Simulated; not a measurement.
Input (CCSD(T)/cc-pwCVTZ) for NO⁻ as a closed-shell singlet, with both π* electrons in one orbital. This is an excited state: the anion's ground state is a triplet, as in O₂. A basis named .json is the Basis Set Exchange file of that set.

Input:
```yaml
crystal:
  periodic: [false, false, false]
  atoms:
    - {symbol: N, position_ang: [-0.00000000, -0.00000000, -0.67156643]}
    - {symbol: O, position_ang: [0.00000000, 0.00000000, 0.58762062]}
basis:
  gaussian:
    orbitals: cc-pwCVTZ.json
total_charge: -1
magnetization: {spin_polarized: false}
correlation: {method: ccsd_t, electrons: outside_noble_gas}
```

End of the output:

```
mean field: 0.14 GiB planned
mean field evaluation 1: about -3513.6287 eV, gradient 3.1e1 eV
mean field evaluation 2: about -3513.6351 eV, gradient 3.1e1 eV
mean field evaluation 4: about -3515.4994 eV, gradient 3.6e0 eV
mean field evaluation 8: about -3515.5345 eV, gradient 3.3e-1 eV
mean field evaluation 16: about -3515.4924 eV, gradient 3.6e0 eV
mean field evaluation 32: about -3515.3074 eV, gradient 9.4e0 eV
mean field -3515.53561475 eV, -129.1935509265 hartree, gradient 8.7e-6 eV, S^2 0.000000; 2 other end points of the search recorded, 0 dependent functions left out; unrestricted orbitals would lower it
mean field evaluation 64: about -3516.9746 eV, gradient 9.9e-2 eV
unrestricted determinant -3516.97460372 eV, -129.2464327957 hartree, S^2 1.0217
2 core orbitals not correlated
reference -3515.53561475 eV, -129.1935509265 hartree; 6, 6 occupied and 78, 78 virtual orbitals, 524 factors
second order -11.90272804 eV of doubles, -0.00000000 eV of singles
coupled cluster: 0.17 GiB planned
cycle   1  -11.51680292 eV  change    3.9e-1 eV  update   9.8e-2
cycle   2  -11.91485301 eV  change   -4.0e-1 eV  update   3.4e-2
cycle   3  -12.02744966 eV  change   -1.1e-1 eV  update   2.0e-2
cycle   4  -12.00810328 eV  change    1.9e-2 eV  update   7.7e-3
cycle   5  -12.01244726 eV  change   -4.3e-3 eV  update   4.9e-3
cycle   6  -12.01473594 eV  change   -2.3e-3 eV  update   2.7e-3
cycle   7  -12.01462190 eV  change    1.1e-4 eV  update   1.5e-3
cycle   8  -12.01568316 eV  change   -1.1e-3 eV  update   5.5e-4
cycle   9  -12.01569482 eV  change   -1.2e-5 eV  update   1.4e-4
cycle  10  -12.01574177 eV  change   -4.7e-5 eV  update   3.6e-5
cycle  11  -12.01579492 eV  change   -5.3e-5 eV  update   1.2e-5
cycle  12  -12.01577695 eV  change    1.8e-5 eV  update   5.0e-6
cycle  13  -12.01578222 eV  change   -5.3e-6 eV  update   1.9e-6
coupled cluster: 0.17 GiB planned
perturbative correction -0.57427297 eV, -0.0211041426 hartree
Total energy: -3528.12566995 eV, -129.6562269212 hartree
```
